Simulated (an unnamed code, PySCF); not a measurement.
This PySCF input computes a SVWN5/def2-TZVPD energy:

```python
from pyscf import gto, scf, dft

mol = gto.M(
    atom='''
    C    -0.15861997   -0.44840327    0.84420222
    N    -0.05110176    0.87639105    0.02017386
    C    -0.06304151   -0.43537575   -0.65724438
    H     0.92160219    1.19925050   -0.01676903
    H    -0.95121643   -0.63771648   -1.26523745
    H     0.86217217   -0.68803607    1.21639129
    H     0.85512331   -0.70556113   -1.19734895
    ''',
    basis='def2-tzvpd',
    charge=-1,
    spin=0,
    verbose=4,
)

mf = dft.RKS(mol, xc='svwn').density_fit(auxbasis='def2-universal-jkfit')
mf.grids.level = 3
mf.conv_tol = 1e-9
mf.max_cycle = 100
mf.max_memory = 1500
mf.kernel()
if not mf.converged:
    mf = mf.newton()
    mf.kernel(mf.make_rdm1())
mf.analyze()
```

Problem. Write an input for the same energy in the unnamed code and say what it gives.

Solution. 
Unnamed-code input:
```yaml
crystal:
  periodic: [false, false, false]
  atoms:
    - {symbol: C, position_ang: [-0.15861997, -0.44840327, 0.84420222]}
    - {symbol: N, position_ang: [-0.05110176, 0.87639105, 0.02017386]}
    - {symbol: C, position_ang: [-0.06304151, -0.43537575, -0.65724438]}
    - {symbol: H, position_ang: [0.92160219, 1.19925050, -0.01676903]}
    - {symbol: H, position_ang: [-0.95121643, -0.63771648, -1.26523745]}
    - {symbol: H, position_ang: [0.86217217, -0.68803607, 1.21639129]}
    - {symbol: H, position_ang: [0.85512331, -0.70556113, -1.19734895]}
basis:
  gaussian:
    orbitals: def2-TZVPD
hamiltonian:
  xc: {name: SVWN5}
total_charge: -1
output: {forces: true}
```
It gives -132.12624 Eh, and PySCF -132.12631 Eh, a difference of 0.07 mEh, from the treatment of integrals and grids.

It need not be the lowest isomer of its formula. Whether it binds its extra electron was not tested at this geometry.
